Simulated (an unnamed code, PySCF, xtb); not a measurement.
Dimer: H2O (SMILES O) (first 3 atoms) with H2O (SMILES O); geometry from B3LYP-D3(BJ)/def2-TZVP, rigid monomers moved along the line of their centres of mass till O1···H5 is 1.74 Å.
(charge 0, multiplicity 1):
```
atom    x (Å)    y (Å)   z (Å)
----  -------  -------  ------
O     -0.0923   0.2460  0.6045
H      0.7779   0.2731  0.1918
H     -0.5507  -0.4981  0.1986
O      0.2490  -0.3335  3.2231
H      0.0888  -0.0575  2.3064
H     -0.1466   0.3519  3.7692
```

Interaction energies are E(AB) − E(A) − E(B) at the monomers' geometry in the complex; basis-set methods are counterpoise corrected. Rows marked so take none.

Frozen-core correlation. CBS(a, b) extrapolates the correlation energy as X⁻³ and adds the Hartree–Fock energy of set b. Rows in 6-31G* carry no dispersion term and start afresh at each structure (6-31G* with six Cartesian d functions).

The values were computed with the unnamed code with Gaussian orbitals; PySCF for 6-31G* rows, the dispersion terms; xtb for the GFN methods.

```tsv
level	interaction energy (kJ/mol)
GFN2-xTB	-19.4
HF/6-31G* (no counterpoise)	-18.5
PBE/def2-TZVPPD	-18.3
PBE-D3(BJ)/def2-TZVPPD	-20.2
B3LYP/6-31G* (no counterpoise)	-28.5
PBE0-D4/def2-TZVPPD	-20.1
MP2/aug-cc-pVDZ	___
CCSD/aug-cc-pVTZ	___
MP2/CBS(aug-cc-pVTZ, aug-cc-pVQZ) + ΔCCSD(T)/aug-cc-pVTZ	-18.1
```

Q: What belongs in the gaps?

A: 
- MP2/aug-cc-pVDZ, interaction energy (kJ/mol): -14.0
- CCSD/aug-cc-pVTZ, interaction energy (kJ/mol): -15.1
